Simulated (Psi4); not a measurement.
# CH5BN (SMILES B[N]C): a chain of runs, part 2 of 3

Psi4 1.11. Earlier steps stand in the parts before.

## 4. The singlet cation: a structure relaxation at PBE0/def2-SVPD (density fitting) (run 3)

ch5bn.xyz

```xyz
8
CH5BN
B     -0.371725     1.106748    -0.964115
N      0.045075     0.254873    -0.025606
C      0.348008    -0.829624     0.789176
H     -1.015475     0.684371    -1.910150
H     -0.120970     2.293193    -0.891645
H     -0.088099    -0.729378     1.797432
H      1.435122    -0.993636     0.879279
H     -0.079916    -1.750712     0.344254
```

ch5bn.py

```python
import psi4

psi4.set_memory('1600 MB')
psi4.set_num_threads(1)
psi4.set_output_file('psi4.out', False)

with open('ch5bn.xyz') as f:
    atoms = ''.join(f.readlines()[2:])
mol = psi4.geometry('1 1\n' + atoms + 'symmetry c1')

options = {'basis': 'def2-SVPD', 'geom_maxiter': 50}
psi4.set_options(options)

result = psi4.optimize('pbe0', molecule=mol)
print(f'pbe0 energy: {result:.10f} Eh')
print(mol.to_string(dtype='xyz', units='Angstrom'))
```

Run with:

```console
$ python ch5bn.py
```

psi4.out:

```text
Psi4 1.11 release

gradient() will perform analytic gradient computation.

   => Loading Basis Set <=

    Name: DEF2-SVPD
    Role: ORBITAL
    Keyword: BASIS

         ---------------------------------------------------------
                                   SCF
                              RKS Reference
                        1 Threads,   1525 MiB Core
         ---------------------------------------------------------

  ==> Geometry <==

    Molecular point group: c1
    Full point group: C1

    Geometry (in Angstrom), charge = 1, multiplicity = 1:

       Center              X                  Y                   Z               Mass
    ------------   -----------------  -----------------  -----------------  -----------------
         B           -0.391855907793     0.980759649632    -0.933633281159    11.009305360000
         N            0.024944092207     0.128884649632     0.004875718841    14.003074004430
         C            0.327877092207    -0.955612350368     0.819657718841    12.000000000000
[... 4 lines of this table left out ...]
         H           -0.100046907793    -1.876700350368     0.374735718841     1.007825032230

  Running in c1 symmetry.

  Rotational constants: A =      3.00258  B =      0.27711  C =      0.26678 [cm^-1]
  Rotational constants: A =  90014.97575  B =   8307.55640  C =   7997.80698 [MHz]
  Nuclear repulsion =   63.624611976416816

  Charge       = 1
  Multiplicity = 1
  Electrons    = 22
  Nalpha       = 11
  Nbeta        = 11

  ==> Algorithm <==

  SCF Algorithm Type is DF.
  DIIS enabled.
  MOM disabled.
  Fractional occupation disabled.
  Guess Type is SAD.
  Energy threshold   = 1.00e-08
  Density threshold  = 1.00e-08
  Integral threshold = 1.00e-12

  ==> Primary Basis <==

  Basis Set: DEF2-SVPD
    Blend: DEF2-SVPD
    Number of shells: 44
    Number of basis functions: 100
    Number of Cartesian functions: 106
    Spherical Harmonics?: true
    Max angular momentum: 2

  ==> DFT Potential <==

   => LibXC <=

    Version 7.1.2

   => Composite Functional: PBE0 <=

    PBE0 Hyb-GGA Exchange-Correlation Functional

    Deriv               =              1
    GGA                 =           TRUE
    Meta                =          FALSE

    Exchange Hybrid     =           TRUE
    MP2 Hybrid          =          FALSE

   => Exchange Functionals <=

    0.7500   Perdew, Burke & Ernzerhof

   => Exact (HF) Exchange <=

    0.2500               HF

   => Correlation Functionals <=

    1.0000   Perdew, Burke & Ernzerhof

   => LibXC Density Thresholds  <==

    XC_HYB_GGA_XC_PBEH:  1.00E-15

   => Molecular Quadrature <=

    Radial Scheme          =       TREUTLER
    Pruning Scheme         =           NONE
    Nuclear Scheme         =       TREUTLER

    Blocking Scheme        =         OCTREE
    BS radius alpha        =              1
    Pruning alpha          =              1
    Radial Points          =             75
    Spherical Points       =            302
    Total Points           =         174426
    Total Blocks           =           1367
    Max Points             =            256
    Max Functions          =            100
    Weights Tolerance      =       1.00E-15

   => Loading Basis Set <=

    Name: (DEF2-SVPD AUX)
    Role: JKFIT
    Keyword: DF_BASIS_SCF

  ==> Integral Setup <==

  DFHelper Memory: AOs need 0.026 GiB; user supplied 0.657 GiB.
  SCF_SUBTYPE=INCORE selected. In-core MEM_DF algorithm will be used.
  Using in-core AOs.

  ==> MemDFJK: Density-Fitted J/K Matrices <==

    J tasked:                   Yes
    K tasked:                   Yes
    wK tasked:                   No
    Memory [MiB]:               672
    Algorithm:                 Core
    Schwarz Cutoff:           1E-12
    Mask sparsity (%):       0.0800
    Fitting Condition:        1E-10

   => Auxiliary Basis Set <=

  Basis Set: (DEF2-SVPD AUX)
    Blend: DEF2-UNIVERSAL-JKFIT
    Number of shells: 105
    Number of basis functions: 317
    Number of Cartesian functions: 371
    Spherical Harmonics?: true
    Max angular momentum: 4

  Cached 100.0% of DFT collocation blocks in 0.461 [GiB].

  Minimum eigenvalue in the overlap matrix is 9.6479424701E-05.
  Reciprocal condition number of the overlap matrix is 1.1090079739E-05.
    Using symmetric orthogonalization.

  ==> Pre-Iterations <==

  SCF Guess: Superposition of Atomic Densities via on-the-fly atomic UHF (no occupation information).

   -------------------------
    Irrep   Nso     Nmo
   -------------------------
     A        100     100
   -------------------------
    Total     100     100
   -------------------------

  ==> Iterations <==

                           Total Energy        Delta E     RMS |[F,P]|

   @DF-RKS iter SAD:  -119.77419358076462   -1.19774e+02   0.00000e+00
   @DF-RKS iter   1:  -120.01743850308618   -2.43245e-01   3.67364e-03 DIIS/ADIIS
   @DF-RKS iter   2:  -120.01401001045890    3.42849e-03   3.60441e-03 DIIS/ADIIS
   @DF-RKS iter   3:  -120.06492741691187   -5.09174e-02   2.00404e-03 DIIS/ADIIS
   @DF-RKS iter   4:  -120.08732982215804   -2.24024e-02   2.54486e-04 DIIS/ADIIS
   @DF-RKS iter   5:  -120.08756354033723   -2.33718e-04   9.57242e-05 DIIS
   @DF-RKS iter   6:  -120.08762071714420   -5.71768e-05   2.17365e-05 DIIS
   @DF-RKS iter   7:  -120.08762380149591   -3.08435e-06   4.91965e-06 DIIS
   @DF-RKS iter   8:  -120.08762396902523   -1.67529e-07   6.69446e-07 DIIS
   @DF-RKS iter   9:  -120.08762397407324   -5.04801e-09   1.48139e-07 DIIS
   @DF-RKS iter  10:  -120.08762397425592   -1.82681e-10   4.05922e-08 DIIS
   @DF-RKS iter  11:  -120.08762397426915   -1.32303e-11   9.79323e-09 DIIS
  Energy and wave function converged.

[... 23 lines left out ...]
    Final Occupation by Irrep:
[... 5 lines left out ...]
  @DF-RKS Final Energy:  -120.08762397426915
[... 3 lines left out ...]
    Nuclear Repulsion Energy =             63.6246119764168157
    One-Electron Energy =                -280.6583160596892981
    Two-Electron Energy =                 110.3451440040455793
    DFT Exchange-Correlation Energy =     -13.3990638950422483
    Empirical Dispersion Energy =           0.0000000000000000
    VV10 Nonlocal Energy =                  0.0000000000000000
    Total Energy =                       -120.0876239742691496
[... 14 lines left out ...]
 Dipole X            :         -0.5117118            0.4017541           -0.1099577
 Dipole Y            :          1.8259984           -1.9913689           -0.1653705
 Dipole Z            :         -1.3748095            1.2386938           -0.1361157
[... 73 lines left out ...]
    Weights Tolerance      =       1.00E-15
[... 47 lines left out ...]
	                                 ==> Convergence Check <==
[... 1 line left out ...]
	Measures of convergence in internal coordinates in au.
[... 4 lines left out ...]
	   Step    Total Energy     Delta E     Max Force     RMS Force      Max Disp      RMS Disp
[... 1 line left out ...]
	  Convergence Criteria     1.00e-06 *    3.00e-04 *             o    1.20e-03 *             o
[... 69 lines left out ...]
    Weights Tolerance      =       1.00E-15
[... 19 lines left out ...]
                           Total Energy        Delta E     RMS |[F,P]|
[... 1 line left out ...]
   @DF-RKS iter   0:  -120.08740272426365   -1.20087e+02   1.30511e-04
   @DF-RKS iter   1:  -120.08730520062393    9.75236e-05   1.24206e-05 DIIS
   @DF-RKS iter   2:  -120.08730569826906   -4.97645e-07   1.09735e-05 DIIS
   @DF-RKS iter   3:  -120.08730630779723   -6.09528e-07   3.68041e-06 DIIS
   @DF-RKS iter   4:  -120.08730636202120   -5.42240e-08   1.83616e-06 DIIS
   @DF-RKS iter   5:  -120.08730638002613   -1.80049e-08   6.95738e-07 DIIS
   @DF-RKS iter   6:  -120.08730638402172   -3.99558e-09   1.17160e-07 DIIS
   @DF-RKS iter   7:  -120.08730638439559   -3.73873e-10   4.34518e-08 DIIS
   @DF-RKS iter   8:  -120.08730638446636   -7.07701e-11   1.13354e-08 DIIS
   @DF-RKS iter   9:  -120.08730638446950   -3.14060e-12   3.91637e-09 DIIS
  Energy and wave function converged.
[... 16 lines left out ...]
    Virtual:

      12A     -0.415728    13A     -0.253410    14A     -0.148858
      15A     -0.099606    16A     -0.092449    17A     -0.087980
      18A     -0.070013    19A     -0.060464    20A     -0.051088
[... 26 lines of this table left out ...]
      99A      2.867144   100A      3.051470

    Final Occupation by Irrep:
              A
    DOCC [    11 ]
    NA   [    11 ]
    NB   [    11 ]

  @DF-RKS Final Energy:  -120.08730638446950

   => Energetics <=

    Nuclear Repulsion Energy =             64.4373361843086343
    One-Electron Energy =                -282.2491659805037898
    Two-Electron Energy =                 111.1374978927667030
    DFT Exchange-Correlation Energy =     -13.4129744810410472
    Empirical Dispersion Energy =           0.0000000000000000
    VV10 Nonlocal Energy =                  0.0000000000000000
    Total Energy =                       -120.0873063844694997

Computation Completed

Properties will be evaluated at   0.000000,   0.000000,   0.000000 [a0]

Properties computed using the SCF density matrix

 Multipole Moments:

 ------------------------------------------------------------------------------------
     Multipole            Electronic (a.u.)      Nuclear  (a.u.)        Total (a.u.)
 ------------------------------------------------------------------------------------

 L = 1.  Multiply by 2.5417464519 to convert [e a0] to [Debye]
 Dipole X            :         -0.9678188            1.4570224            0.4892036
 Dipole Y            :          1.3391403           -1.2127631            0.1263772
 Dipole Z            :         -1.3374374            1.2523624           -0.0850750
 Magnitude           :                                                    0.5123759

 ------------------------------------------------------------------------------------

	total time  =          7 seconds =       0.12 minutes

         ------------------------------------------------------------
                                   SCF GRAD
         ------------------------------------------------------------

  ==> Geometry <==

    Molecular point group: c1
    Full point group: C1

    Geometry (in Angstrom), charge = 1, multiplicity = 1:

       Center              X                  Y                   Z               Mass
    ------------   -----------------  -----------------  -----------------  -----------------
         B           -0.191030734499     0.970939191748    -0.899354390187    11.009305360000
         N           -0.283322467357    -0.069828508636    -0.080228925231    14.003074004430
         C            0.391738822554    -0.783582246721     0.883388352618    12.000000000000
[... 4 lines of this table left out ...]
         H            1.068854210547    -1.421613018203     0.252166294004     1.007825032230

  Nuclear repulsion =   64.437336184308634

   => Molecular Quadrature <=

    Radial Scheme          =       TREUTLER
    Pruning Scheme         =           NONE
    Nuclear Scheme         =       TREUTLER

    Blocking Scheme        =         OCTREE
    BS radius alpha        =              1
    Pruning alpha          =              1
    Radial Points          =             75
    Spherical Points       =            302
    Total Points           =         174339
    Total Blocks           =           1357
    Max Points             =            255
    Max Functions          =            100
    Weights Tolerance      =       1.00E-15

  -Total Gradient:
     Atom            X                  Y                   Z
    ------   -----------------  -----------------  -----------------
       1        0.019928599996     0.003162616811    -0.002918685438
       2       -0.025404492568    -0.008714752695     0.000160375189
       3        0.013078341733    -0.007133387504    -0.003658402348
[... 4 lines of this table left out ...]
       8       -0.000540868440     0.003313419445     0.002246738879

	total time  =          2 seconds =       0.03 minutes

    			-----------------------------------------

    			 OPTKING 3.0: for geometry optimizations

    			        with contributions from

    			-----------------------------------------

	                            ===> Fragment 1 <==

	 Z (Atomic Numbers)          Masses                          Geom
	       5.000000            11.009305         -0.36099577  1.83480916 -1.69953349
	       7.000000            14.003074         -0.53540187 -0.13195676 -0.15161070
	       6.000000            12.000000          0.74027909 -1.48075584  1.66936205
[... 4 lines of this table left out ...]
	       1.000000             1.007825          2.01984173 -2.68645926  0.47652523

	 - Coordinate -           - BOHR/RAD -       - ANG/DEG -
	 R(1,2)           =         2.508914           1.327660
	 R(1,4)           =         2.302682           1.218527
	 R(1,5)           =         2.323655           1.229625
[... 20 lines of this table left out ...]
	 D(5,1,3,8)       =        -3.006555        -172.262925

	        --- Internal Coordinate Step in ANG or DEG, aJ/ANG or AJ/DEG ---
	-------------------------------------------------------------------------------
	           Coordinate      Previous         Force          Change          New
	           ----------      --------        ------          ------        ------
	               R(1,2)       1.32766       -0.05944       -0.00048       1.32718
	               R(1,4)       1.21853        0.03179        0.00026       1.21879
	               R(1,5)       1.22963       -0.03817       -0.00031       1.22931
[... 20 lines of this table left out ...]
	           D(5,1,3,8)    -172.26293        0.00021       -0.00285    -172.26578
	-------------------------------------------------------------------------------

	                                 ==> Convergence Check <==

	Measures of convergence in internal coordinates in au.

	Criteria marked as inactive (o), active & met (*), and active & unmet ( ).

	----------------------------------------------------------------------------------------------
	   Step    Total Energy     Delta E     Max Force     RMS Force      Max Disp      RMS Disp
	----------------------------------------------------------------------------------------------
	  Convergence Criteria     1.00e-06 *    3.00e-04 *             o    1.20e-03 *             o
	----------------------------------------------------------------------------------------------
	    48    -120.08730638   -3.55e-04      2.85e-02      7.68e-03 o    3.46e-03      8.16e-04 o  ~
	----------------------------------------------------------------------------------------------

Next Geometry in Ang
	Fragment 1 (Ang)

	    B  -0.1915779786   0.9709778792  -0.8998501979
	    N  -0.2812542168  -0.0690601609  -0.0802828364
	    C   0.3918230519  -0.7834483641   0.8835716380
[... 4 lines of this table left out ...]
	    H   1.0691419571  -1.4220619427   0.2527368339

    Structure for next step:
    Molecular point group: c1
    Full point group: C1

    Geometry (in Angstrom), charge = 1, multiplicity = 1:

    B           -0.192108995133     0.970696237356    -0.899763525725
    N           -0.281785233290    -0.069341802712    -0.080196164236
    C            0.391292035360    -0.783730005964     0.883658310167
[... 4 lines of this table left out ...]
    H            1.068610940614    -1.422343584540     0.252823506125

PsiException: Could not converge geometry optimization in 50 iterations.

[set-up sections that repeat, and orbital energies of the middle runs, are left out above]
```

The script printed:

```text
psi4.driver.p4util.exceptions.OptimizationConvergenceError: Could not converge geometry optimization in 50 iterations.
```

Run time: 8.9 min. Hardware: 1 thread of AMD EPYC 7R43 (Zen 3), shared host; peak memory 0.76 GiB.

No converged result was reached.

## 5. The singlet anion: a single-point energy at PBE0/def2-SVPD (density fitting) (run 4)

run.py

```python
import psi4

psi4.set_memory(1600000000)
psi4.set_num_threads(1)
psi4.set_output_file('psi4.out', False)

geom = psi4.geometry("""
-1 1
B     -0.371725     1.106748    -0.964115
N      0.045075     0.254873    -0.025606
C      0.348008    -0.829624     0.789176
H     -1.015475     0.684371    -1.910150
H     -0.120970     2.293193    -0.891645
H     -0.088099    -0.729378     1.797432
H      1.435122    -0.993636     0.879279
H     -0.079916    -1.750712     0.344254
symmetry c1
""")

E, wfn = psi4.energy("pbe0/def2-SVPD", molecule=geom, return_wfn=True)
print(f'total energy {E:.8f} hartree = {E * 27.211386:.5f} eV')
for k, v in sorted(psi4.core.scalar_variables().items()):
    print(f'{k:45s} {v:18.10f}')
```

Run with:

```console
$ python run.py
```

psi4.out (excerpt; [...] marks lines left out):

```text
[...]
  Running in c1 symmetry.
[...]
  Nuclear repulsion =   63.624611976416816
[...]
  Multiplicity = 1
[...]
  Nalpha       = 12
  Nbeta        = 12
[...]
    Number of basis functions: 100
[...]
   @DF-RKS iter   1:  -120.03226262642995   -2.58069e-01   8.63459e-03 ADIIS/DIIS
[...]
   @DF-RKS iter   9:  -120.45988181911058   -1.04460e-07   4.82049e-07 DIIS
[...]
    Orbital Energies [Eh]
    ---------------------
    Doubly Occupied:
       1A    -14.095618     2A    -10.070012     3A     -6.526645
       4A     -0.634044     5A     -0.451585     6A     -0.281829
       7A     -0.246647     8A     -0.238734     9A     -0.177828
      10A     -0.127228    11A     -0.028965    12A      0.043896
[...]
  @DF-RKS Final Energy:  -120.45988181911058
   => Energetics <=
    Nuclear Repulsion Energy =             63.6246119764168157
    One-Electron Energy =                -292.5774030551726810
    Two-Electron Energy =                 122.3808455176405232
    DFT Exchange-Correlation Energy =     -13.8879362579952321
    Empirical Dispersion Energy =           0.0000000000000000
    VV10 Nonlocal Energy =                  0.0000000000000000
    Total Energy =                       -120.4598818191105778
[...]
```

On the terminal:

```text
total energy -120.45988182 hartree = -3277.88034 eV
CURRENT ENERGY                                   -120.4598818191
CURRENT REFERENCE ENERGY                         -120.4598818191
DD SOLVATION ENERGY                                 0.0000000000
DFT FUNCTIONAL TOTAL ENERGY                      -120.4598818191
DFT TOTAL ENERGY                                 -120.4598818191
DFT VV10 ENERGY                                     0.0000000000
DFT XC ENERGY                                     -13.8879362580
GRID ELECTRONS ALPHA                               11.9999977654
GRID ELECTRONS BETA                                11.9999977654
GRID ELECTRONS TOTAL                               23.9999955308
NUCLEAR REPULSION ENERGY                           63.6246119764
ONE-ELECTRON ENERGY                              -292.5774030552
PCM POLARIZATION ENERGY                             0.0000000000
PE ENERGY                                           0.0000000000
SCF ITERATION ENERGY                             -120.4598818191
SCF ITERATIONS                                      9.0000000000
SCF TOTAL ENERGY                                 -120.4598818191
TWO-ELECTRON ENERGY                               122.3808455176
XC GRID RADIAL POINTS                              75.0000000000
XC GRID SPHERICAL POINTS                          302.0000000000
XC GRID TOTAL POINTS                           174426.0000000000
```

Run time: 11 s. Hardware: 1 thread of AMD EPYC 7R43 (Zen 3), shared host; peak memory 0.69 GiB.

(Continued in part 3 of 3.)
